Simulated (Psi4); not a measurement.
# UHF/def2-TZVP (sweep point 8) run of C2H3Si (SMILES [C]#C[SiH3])

What is the vertical doublet–quartet gap of C2H3Si at UHF/def2-TZVP (sweep point 8)? 

Program for the calculation: Psi4 1.11.

**1. The structure to begin with**

C2H3Si: 6 atoms, total charge 0, spin state doublet. SMILES: `[C]#C[SiH3]`. The shape is that of a PBE0-D4/def2-TZVP optimisation.

Bond lengths: C1–C2 1.212 Å, C2–Si3 1.827 Å, Si3–H4 1.482 Å, Si3–H5 1.482 Å, Si3–H6 1.482 Å. Angles: C1–C2–Si3 179.9°, C2–Si3–H4 108.8°, C2–Si3–H5 108.8°, C2–Si3–H6 108.8°, H4–Si3–H5 110.1°, H4–Si3–H6 110.1°, H5–Si3–H6 110.1°.

**2. The energy at UHF/def2-TZVP (sweep point 8)**

Input file calc.dat:

```
memory 1.6 GB

molecule {
  0 2
  C      1.099800    -1.943700     1.067500
  C      0.563900    -0.994100     0.538900
  Si    -0.246300     0.437400    -0.257000
  H     -1.451000    -0.035700    -0.979200
  H      0.706200     1.059100    -1.207200
  H     -0.630600     1.412800     0.790800
  symmetry c1
}

set globals {
  basis     def2-TZVP
  reference uhf
  puream    true
  scf_type  pk
  maxiter   150
}

e_tot = energy("scf")
```

On the command line:

```sh
psi4 -n 1 calc.dat calc.out
```

calc.out:

```text
Psi4 1.11 release

   => Loading Basis Set <=

    Name: DEF2-TZVP
    Role: ORBITAL
    Keyword: BASIS

         ---------------------------------------------------------
                                   SCF
                              UHF Reference
                        1 Threads,   1525 MiB Core
         ---------------------------------------------------------

  ==> Geometry <==

    Molecular point group: c1
    Full point group: C1

    Geometry (in Angstrom), charge = 0, multiplicity = 2:

       Center              X                  Y                   Z               Mass
    ------------   -----------------  -----------------  -----------------  -----------------
         C            0.887301180018    -1.569862202814     0.873315794997    12.000000000000
         C            0.351401180018    -0.620262202814     0.344715794997    12.000000000000
         SI          -0.458798819982     0.811237797186    -0.451184205003    27.976926534650
         H           -1.663498819982     0.338137797186    -1.173384205003     1.007825032230
         H            0.493701180018     1.432937797186    -1.401384205003     1.007825032230
         H           -0.843098819982     1.786637797186     0.596615794997     1.007825032230

  Running in c1 symmetry.

  Rotational constants: A =      2.83306  B =      0.17634  C =      0.17634 [cm^-1]
  Rotational constants: A =  84933.10492  B =   5286.56458  C =   5286.56262 [MHz]
  Nuclear repulsion =   76.367132930564821

  Charge       = 0
  Multiplicity = 2
  Electrons    = 29
  Nalpha       = 15
  Nbeta        = 14

  ==> Algorithm <==

  SCF Algorithm Type is PK.
  DIIS enabled.
  MOM disabled.
  Fractional occupation disabled.
  Guess Type is SAD.
  Energy threshold   = 1.00e-06
  Density threshold  = 1.00e-06
  Integral threshold = 1.00e-12

  ==> Primary Basis <==

  Basis Set: DEF2-TZVP
    Blend: DEF2-TZVP
    Number of shells: 47
    Number of basis functions: 117
    Number of Cartesian functions: 132
    Spherical Harmonics?: true
    Max angular momentum: 3

  ==> Integral Setup <==

  Using in-core PK algorithm.
   Calculation information:
      Number of atoms:                   6
      Number of AO shells:              47
      Number of primitives:             85
      Number of atomic orbitals:       132
      Number of basis functions:       117

      Integral cutoff                 1.00e-12
      Number of threads:                 1

  Performing in-core PK
  Using 47658312 doubles for integral storage.
  We computed 590320 shell quartets total.
  Whereas there are 636756 unique shell quartets.

  ==> DiskJK: Disk-Based J/K Matrices <==

    J tasked:                  Yes
    K tasked:                  Yes
    wK tasked:                  No
    Memory [MiB]:             1144
    Schwarz Cutoff:          1E-12

  Minimum eigenvalue in the overlap matrix is 6.9777501663E-05.
  Reciprocal condition number of the overlap matrix is 1.1870636914E-05.
    Using symmetric orthogonalization.

  ==> Pre-Iterations <==

  SCF Guess: Superposition of Atomic Densities via on-the-fly atomic UHF (no occupation information).

   -------------------------
    Irrep   Nso     Nmo
   -------------------------
     A        117     117
   -------------------------
    Total     117     117
   -------------------------

  ==> Iterations <==

                        Total Energy        Delta E     RMS |[F,P]|

   @UHF iter SAD:  -365.23172561596567   -3.65232e+02   0.00000e+00
   @UHF iter   1:  -366.20427569772960   -9.72550e-01   3.20818e-03 DIIS/ADIIS
   @UHF iter   2:  -366.26871903699521   -6.44433e-02   1.81575e-03 DIIS/ADIIS
   @UHF iter   3:  -366.29247930052634   -2.37603e-02   5.61466e-04 DIIS/ADIIS
   @UHF iter   4:  -366.29671090042820   -4.23160e-03   2.43347e-04 DIIS/ADIIS
   @UHF iter   5:  -366.29865414027182   -1.94324e-03   1.86472e-04 DIIS/ADIIS
   @UHF iter   6:  -366.30031587782389   -1.66174e-03   1.73837e-04 DIIS/ADIIS
   @UHF iter   7:  -366.30436756028257   -4.05168e-03   1.28459e-04 DIIS/ADIIS
   @UHF iter   8:  -366.30690528821668   -2.53773e-03   5.49746e-05 DIIS
   @UHF iter   9:  -366.30648236492681    4.22923e-04   6.89295e-05 DIIS
   @UHF iter  10:  -366.30701029317942   -5.27928e-04   2.03095e-05 DIIS
   @UHF iter  11:  -366.30705328176839   -4.29886e-05   1.82348e-06 DIIS
   @UHF iter  12:  -366.30705323432238    4.74460e-08   1.56790e-06 DIIS
   @UHF iter  13:  -366.30705340922214   -1.74900e-07   7.41136e-07 DIIS
  Energy and wave function converged.

  ==> Post-Iterations <==

   @Spin Contamination Metric:   4.076052467E-01
   @S^2 Expected:                7.500000000E-01
   @S^2 Observed:                1.157605247E+00
   @S   Expected:                5.000000000E-01
   @S   Observed:                5.000000000E-01

    Orbital Energies [Eh]
    ---------------------

    Alpha Occupied:

       1A    -68.793153     2A    -11.300534     3A    -11.223082
       4A     -6.142463     5A     -4.249897     6A     -4.248553
       7A     -4.248552     8A     -1.058670     9A     -0.772465
      10A     -0.639574    11A     -0.542376    12A     -0.502215
      13A     -0.502192    14A     -0.446409    15A     -0.446401

    Alpha Virtual:

      16A      0.118432    17A      0.118447    18A      0.124377
      19A      0.169394    20A      0.189549    21A      0.189560
      22A      0.242372    23A      0.278681    24A      0.278683
      25A      0.290725    26A      0.330947    27A      0.330955
      28A      0.352304    29A      0.393473    30A      0.437809
      31A      0.437817    32A      0.478265    33A      0.478274
      34A      0.515390    35A      0.533838    36A      0.533880
      37A      0.592822    38A      0.677498    39A      0.677532
      40A      0.720882    41A      0.736317    42A      0.809011
      43A      0.809049    44A      0.943376    45A      1.024570
      46A      1.024753    47A      1.101293    48A      1.103607
      49A      1.103861    50A      1.106205    51A      1.160208
      52A      1.160267    53A      1.257940    54A      1.278561
      55A      1.278579    56A      1.324754    57A      1.324933
      58A      1.343211    59A      1.391506    60A      1.503813
      61A      1.504001    62A      1.574485    63A      1.574521
      64A      1.608266    65A      1.725170    66A      1.725171
      67A      1.824155    68A      1.890872    69A      1.890878
      70A      1.904166    71A      1.960500    72A      1.960584
      73A      2.117341    74A      2.117353    75A      2.137123
      76A      2.143940    77A      2.251338    78A      2.251472
      79A      2.310841    80A      2.410808    81A      2.618792
      82A      2.647869    83A      2.647952    84A      2.808693
      85A      2.811775    86A      2.853211    87A      2.868707
      88A      2.868721    89A      2.996493    90A      3.076284
      91A      3.076386    92A      3.176641    93A      3.176763
      94A      3.227029    95A      3.236924    96A      3.284382
      97A      3.284383    98A      3.358462    99A      3.443782
     100A      3.443787   101A      3.511761   102A      3.511772
     103A      3.894763   104A      3.894783   105A      3.936593
     106A      3.960200   107A      3.960225   108A      4.933299
     109A      4.933369   110A      5.056513   111A      5.116985
     112A      6.747396   113A      6.747450   114A      7.207625
     115A     11.886499   116A     23.058785   117A     23.723042

    Beta Occupied:

       1A    -68.792301     2A    -11.245979     3A    -11.238540
       4A     -6.141346     5A     -4.247805     6A     -4.247804
       7A     -4.247593     8A     -1.016509     9A     -0.762659
      10A     -0.579636    11A     -0.512238    12A     -0.512220
      13A     -0.414512    14A     -0.414502

    Beta Virtual:

      15A      0.023987    16A      0.124448    17A      0.146087
      18A      0.146127    19A      0.168293    20A      0.191138
      21A      0.191165    22A      0.279400    23A      0.283328
      24A      0.283346    25A      0.326784    26A      0.344110
      27A      0.344111    28A      0.366833    29A      0.397281
      30A      0.441007    31A      0.441021    32A      0.504484
      33A      0.504529    34A      0.516788    35A      0.522282
      36A      0.522288    37A      0.592319    38A      0.665853
      39A      0.665872    40A      0.720040    41A      0.740330
      42A      0.835893    43A      0.835961    44A      1.003539
      45A      1.045989    46A      1.046168    47A      1.100435
      48A      1.118489    49A      1.118710    50A      1.119907
      51A      1.168626    52A      1.168659    53A      1.278536
      54A      1.278558    55A      1.315318    56A      1.323141
      57A      1.323322    58A      1.345030    59A      1.425765
      60A      1.518701    61A      1.518901    62A      1.575112
      63A      1.575155    64A      1.612647    65A      1.751502
      66A      1.751529    67A      1.835037    68A      1.892156
      69A      1.892164    70A      1.909685    71A      1.951056
      72A      1.951135    73A      2.115567    74A      2.115579
      75A      2.136820    76A      2.194448    77A      2.249444
      78A      2.249577    79A      2.308399    80A      2.415849
      81A      2.618917    82A      2.646602    83A      2.646692
      84A      2.819193    85A      2.822516    86A      2.859651
      87A      2.884361    88A      2.884378    89A      3.000259
      90A      3.083878    91A      3.083968    92A      3.217987
      93A      3.218119    94A      3.233719    95A      3.242121
      96A      3.336053    97A      3.336127    98A      3.415720
      99A      3.440948   100A      3.440971   101A      3.521575
     102A      3.521625   103A      3.922604   104A      3.922605
     105A      3.964039   106A      3.969335   107A      3.969352
     108A      4.950038   109A      4.950110   110A      5.086109
     111A      5.131691   112A      6.747885   113A      6.747938
     114A      7.208932   115A     11.887336   116A     23.091407
     117A     23.725209

    Final Occupation by Irrep:
              A
    DOCC [    14 ]
    SOCC [     1 ]
    NA   [    15 ]
    NB   [    14 ]

  @UHF Final Energy:  -366.30705340922214

   => Energetics <=

    Nuclear Repulsion Energy =             76.3671329305648214
    One-Electron Energy =                -655.8584558928791921
    Two-Electron Energy =                 213.1842695530922072
    Total Energy =                       -366.3070534092221351

  UHF NO Occupations:
  HONO-2 :   13  A 1.8941719
  HONO-1 :   14  A 1.8941672
  HONO-0 :   15  A 1.0000000
  LUNO+0 :   16  A 0.1058328
  LUNO+1 :   17  A 0.1058281
  LUNO+2 :   18  A 0.0025597
  LUNO+3 :   19  A 0.0006078

Computation Completed

Properties will be evaluated at   0.000000,   0.000000,   0.000000 [a0]

Properties computed using the SCF density matrix

 Multipole Moments:

 ------------------------------------------------------------------------------------
     Multipole            Electronic (a.u.)      Nuclear  (a.u.)        Total (a.u.)
 ------------------------------------------------------------------------------------

 L = 1.  Multiply by 2.5417464519 to convert [e a0] to [Debye]
 Dipole X            :          1.8277163           -1.8970314           -0.0693151
 Dipole Y            :         -3.2306895            3.3529337            0.1222443
 Dipole Z            :          1.7962773           -1.8642941           -0.0680168
 Magnitude           :                                                    0.1561235

 ------------------------------------------------------------------------------------

	total time  =         11 seconds =       0.18 minutes

    Psi4 run time: 0:00:11.48
```

Wall time 14 s (1 thread of AMD EPYC 7R43 (Zen 3), shared host); peak memory 0.55 GiB.

(Part 1 of 2 ends here.)
